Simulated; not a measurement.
Program: an electronic-structure code.

input.yaml

```yaml
crystal:
  periodic: [false, false, false]
  atoms:
    - { symbol: S, position_ang: [-1.59643, 0.67343, -0.60502] }
    - { symbol: C, position_ang: [-0.00031, 0.39828, 0.19413] }
    - { symbol: C, position_ang: [0.50561, -0.96991, 0.28135] }
    - { symbol: O, position_ang: [1.05438, -0.02232, -0.59006] }
    - { symbol: H, position_ang: [-1.25367, 1.8225, -1.18171] }
    - { symbol: H, position_ang: [0.22526, 1.12266, 0.96957] }
    - { symbol: H, position_ang: [1.12744, -1.25994, 1.1197] }
    - { symbol: H, position_ang: [-0.06228, -1.76469, -0.18795] }
basis:
  gaussian: { orbitals: STO-3G }
hamiltonian:
  xc: b3lyp
neb:
  order_check: false
  images: 0
  f_tol: 0.03
  max_iterations: 8
  final_atoms:
    - { symbol: S, position_ang: [-1.59643, 0.67343, -0.60502] }
    - { symbol: C, position_ang: [-0.00031, 0.39828, 0.19413] }
    - { symbol: C, position_ang: [1.17967, 1.05086, -0.36916] }
    - { symbol: O, position_ang: [0.59753, 1.46456, 0.83433] }
    - { symbol: H, position_ang: [-1.25367, 1.8225, -1.18171] }
    - { symbol: H, position_ang: [0.07982, -0.5697, 0.67737] }
    - { symbol: H, position_ang: [2.14807, 0.57209, -0.288] }
    - { symbol: H, position_ang: [1.05003, 1.72429, -1.20828] }
  initial_path:
    images:
      - { positions_ang: [[-1.59643, 0.67343, -0.60502], [-0.00031, 0.39828, 0.19413], [0.50561, -0.96991, 0.28135], [1.05438, -0.02232, -0.59006], [-1.25367, 1.8225, -1.18171], [0.22526, 1.12266, 0.96957], [1.12744, -1.25994, 1.1197], [-0.06228, -1.76469, -0.18795]] }
      - { positions_ang: [[-1.59535062, 0.72922531, -0.54808392], [0.00326182, 0.41668393, 0.22701056], [0.49686731, -0.95471088, 0.26710538], [1.04817637, 0.01336715, -0.57707794], [-1.23402551, 1.68598335, -1.25807404], [0.24094138, 1.11286722, 1.02110983], [1.12165638, -1.27542767, 1.0890015], [-0.08152713, -1.72797841, -0.22098137]] }
      - { positions_ang: [[-1.59427125, 0.78502062, -0.49114785], [0.00683364, 0.43508786, 0.25989112], [0.48812462, -0.93951177, 0.25286075], [1.04197273, 0.0490543, -0.56409587], [-1.21438102, 1.54946669, -1.33443807], [0.25662276, 1.10307444, 1.07264965], [1.11587276, -1.29091534, 1.058303], [-0.10077425, -1.69126681, -0.25401274]] }
      - { positions_ang: [[-1.59319187, 0.84081593, -0.43421177], [0.01040547, 0.4534918, 0.29277168], [0.47938193, -0.92431265, 0.23861613], [1.0357691, 0.08474145, -0.55111381], [-1.19473653, 1.41295004, -1.41080211], [0.27230414, 1.09328166, 1.12418948], [1.11008914, -1.30640301, 1.0276045], [-0.12002138, -1.65455522, -0.2870441]] }
      - { positions_ang: [[-1.59211249, 0.89661124, -0.37727569], [0.01397729, 0.47189573, 0.32565224], [0.47063924, -0.90911353, 0.2243715], [1.02956547, 0.12042859, -0.53813174], [-1.17509203, 1.27643339, -1.48716614], [0.28798551, 1.08348888, 1.1757293], [1.10430552, -1.32189068, 0.99690601], [-0.1392685, -1.61784362, -0.32007547]] }
      - { positions_ang: [[-1.59103311, 0.95240655, -0.32033962], [0.01754911, 0.49029966, 0.3585328], [0.46189655, -0.89391441, 0.21012688], [1.02336184, 0.15611574, -0.52514968], [-1.15544754, 1.13991674, -1.56353018], [0.30366689, 1.0736961, 1.22726913], [1.09852189, -1.33737835, 0.96620751], [-0.15851563, -1.58113203, -0.35310684]] }
      - { positions_ang: [[-1.59211249, 0.89661124, -0.37727569], [0.01397729, 0.47189573, 0.32565224], [0.60545124, -0.50495953, 0.0942695], [0.93819547, 0.41780459, -0.25325374], [-1.17509203, 1.27643339, -1.48716614], [0.25889751, 0.74501688, 1.1172893], [1.30843152, -0.95548468, 0.71536601], [0.0831935, -0.92004762, -0.52414147]] }
      - { positions_ang: [[-1.59319187, 0.84081593, -0.43421177], [0.01040547, 0.4534918, 0.29277168], [0.74900593, -0.11600465, -0.02158787], [0.8530291, 0.67949345, 0.01864219], [-1.19473653, 1.41295004, -1.41080211], [0.21412814, 0.41633766, 1.00730948], [1.51834114, -0.57359101, 0.4645245], [0.32490262, -0.25896322, -0.6951761]] }
      - { positions_ang: [[-1.59427125, 0.78502062, -0.49114785], [0.00683364, 0.43508786, 0.25989112], [0.89256062, 0.27295023, -0.13744525], [0.76786273, 0.9411823, 0.29053813], [-1.21438102, 1.54946669, -1.33443807], [0.16935876, 0.08765844, 0.89732965], [1.72825076, -0.19169734, 0.213683], [0.56661175, 0.40212119, -0.86621074]] }
      - { positions_ang: [[-1.59535062, 0.72922531, -0.54808392], [0.00326182, 0.41668393, 0.22701056], [1.03611531, 0.66190512, -0.25330262], [0.68269637, 1.20287115, 0.56243406], [-1.23402551, 1.68598335, -1.25807404], [0.12458938, -0.24102078, 0.78734983], [1.93816038, 0.19019633, -0.0371585], [0.80832087, 1.06320559, -1.03724537]] }
      - { positions_ang: [[-1.59643, 0.67343, -0.60502], [-0.00031, 0.39828, 0.19413], [1.17967, 1.05086, -0.36916], [0.59753, 1.46456, 0.83433], [-1.25367, 1.8225, -1.18171], [0.07982, -0.5697, 0.67737], [2.14807, 0.57209, -0.288], [1.05003, 1.72429, -1.20828]] }
```

Run as:

```bash
$ dft run input.yaml --threads 1 --pin off --max-ram 2048MiB --backend cpu --events-out ev --progress --plain --runs-dir out
```

**Question.** Does this input run?

**Answer.** The input was rejected before any iteration.

```
Error: 2 input errors — fix all and re-run
  1. invalid value for `neb.images`: must be ≥ 1; got 0
  2. invalid value for `neb.initial_path`: its number of entries is 11 where neb.images is 0 — a listed band holds both endpoints and every movable image in path order, neb.images + 2 = 2 entries, and is never re-spaced: set neb.images to 9, or list 2 entries
```

Cost: the B3LYP/STO-3G path search behind this (8 atoms in its input) lasted 0.02 s of wall time on one thread of Intel Xeon Platinum 8375C (Ice Lake). The host was shared, so the time is rough. The program was a development build.
